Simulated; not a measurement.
Correlation energies of C₄H₈F₂ (`C[C@@H](F)[C@@H](C)F`) by basis set

```json
{"atom": "C1", "x (Å)": "0.949", "y (Å)": "1.604", "z (Å)": "-0.526"}
{"atom": "C2", "x (Å)": "0.491", "y (Å)": "0.468", "z (Å)": "0.350"}
{"atom": "F3", "x (Å)": "-0.236", "y (Å)": "0.988", "z (Å)": "1.413"}
{"atom": "C4", "x (Å)": "-0.348", "y (Å)": "-0.563", "z (Å)": "-0.379"}
{"atom": "C5", "x (Å)": "-0.972", "y (Å)": "-1.589", "z (Å)": "0.531"}
{"atom": "F6", "x (Å)": "-1.356", "y (Å)": "0.077", "z (Å)": "-1.088"}
{"atom": "H7", "x (Å)": "0.090", "y (Å)": "2.126", "z (Å)": "-0.949"}
{"atom": "H8", "x (Å)": "1.543", "y (Å)": "2.309", "z (Å)": "0.057"}
{"atom": "H9", "x (Å)": "1.565", "y (Å)": "1.227", "z (Å)": "-1.345"}
{"atom": "H10", "x (Å)": "1.350", "y (Å)": "-0.059", "z (Å)": "0.784"}
{"atom": "H11", "x (Å)": "0.300", "y (Å)": "-1.046", "z (Å)": "-1.121"}
{"atom": "H12", "x (Å)": "-0.197", "y (Å)": "-2.142", "z (Å)": "1.066"}
{"atom": "H13", "x (Å)": "-1.619", "y (Å)": "-1.103", "z (Å)": "1.261"}
{"atom": "H14", "x (Å)": "-1.562", "y (Å)": "-2.297", "z (Å)": "-0.053"}
```

The species carries charge 0 and has multiplicity 1. The structure was optimised at the PBE0-D4/def2-TZVP level. It is one conformer, not always the lowest. Frozen core, restricted reference, the Gaussian-basis code of the program. CBS rows extrapolate triple and quadruple zeta; past MP2 they add the triple-zeta difference.

```csv
basis,HF (Eh),MP2 corr.,CCSD corr.,(T),CCSD(T) total
def2-SVP,-354.73681,-0.93286,-0.99061,-0.02380,-355.75122
def2-TZVPP,-355.15934,-1.18879,-1.23279,-0.04279,-356.43492
def2-QZVPP,-355.17518,-1.28170,–,–,–
CBS(def2),-355.17736,-1.35052,-1.39452,as TZ,-356.61467
```

Wall times of runs on this molecule (14 atoms): PBE0-D4/def2-SVP single point, 1.2 s; PBE0-D4/def2-TZVPP single point, 3.4 s; CCSD(T)/def2-SVP single point, 15 s; PBE0-D4/def2-TZVP relaxation, 22 s; PBE0-D4/def2-TZVP vibrational analysis, 4 min; CCSD(T)/def2-TZVPP single point, 12 min. They ran on 4 threads of AMD EPYC 7R32. The hosts were shared, and the program was a development build.
